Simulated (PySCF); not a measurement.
Input of a run (PBE0-D3(BJ)/def2-SVP geometry optimisation, gas phase (PySCF 2.14.0)), started from GFN2-xTB:
```
{"job": {"xc": "PBE0", "basis": "def2-SVP", "d3": "d3bj", "grid": 1, "shake": 0.01, "kind": "geom"}, "charge": 0, "multiplicity": 1}
O      0.881330     1.016920     1.476960
S      0.564640     0.564840     0.163530
O      0.618390     1.451710    -0.958010
O      1.525810    -0.694110    -0.141410
C     -1.071010    -0.248570     0.191950
F     -1.183080    -0.863860    -0.995000
H      1.644430    -0.778440    -1.083060
H     -1.840950     0.508020     0.289240
H     -1.081760    -0.973670     1.022090
```

Output (energies in Eh, forces in Eh/bohr):
```
step   0  E = -762.61605892  max force = 0.025011
step   1  E = -762.61858010  max force = 0.007705
step   2  E = -762.61907018  max force = 0.002532
step   3  E = -762.61914167  max force = 0.000954
step   4  E = -762.61916330  max force = 0.000481
step   5  E = -762.61917564  max force = 0.001015
step   6  E = -762.61916375  max force = 0.002481
step   7  E = -762.61920461  max force = 0.001925
step   8  E = -762.61923967  max force = 0.000591
step   9  E = -762.61924316  max force = 0.000323
optimisation converged
```

Task: Summarise the run.

Result: The energy falls by 8.4 kJ/mol over 10 energy and gradient evaluations, the largest force component goes from 0.0250 to 3.2e-04 Eh/bohr, and the atoms move by 0.059 Å rms after alignment. The bond that changes most is S2–C5 (sulfonyl sulfur to sp3 C–F carbon), which shortens by 0.025 Å. Bonds longer at the end by more than 0.005 Å: 5 of 8; shorter: 1. Among the angles that change most is S2–C5–F6, from 105.4° to 110.1°. The energy rose by more than 1e-6 Eh at step 6. The first step brought 79 % of the lowering.

Task: What are the final bond lengths?

Result: O1=S2 1.442 Å, S2=O3 1.449 Å, S2–O4 1.618 Å, S2–C5 1.802 Å, C5–F6 1.350 Å, O4–H7 0.970 Å, C5–H8 1.102 Å, C5–H9 1.101 Å. Numbering counts from 1 in the input's order; the species is `O=S(=O)(O)CF`.

The run used 103 basis functions and 71 SCF cycles in all.

Stationary, but not proved a minimum. One conformer, not necessarily the lowest.

Shape of the structure used: `[O:1]=[S:2](=[O:3])([OH:4])[CH2:5][F:6]`: O1–S2–C5–F6 -171°, H–O4–S2–O1 -153°.

The PBE0-D3(BJ)/def2-SVP geometry optimisation behind this (9 atoms in its input) took 29 s on one thread of Arm Neoverse V2, with a peak memory of 0.43 GiB. The host was shared with other jobs, which can slow a run.
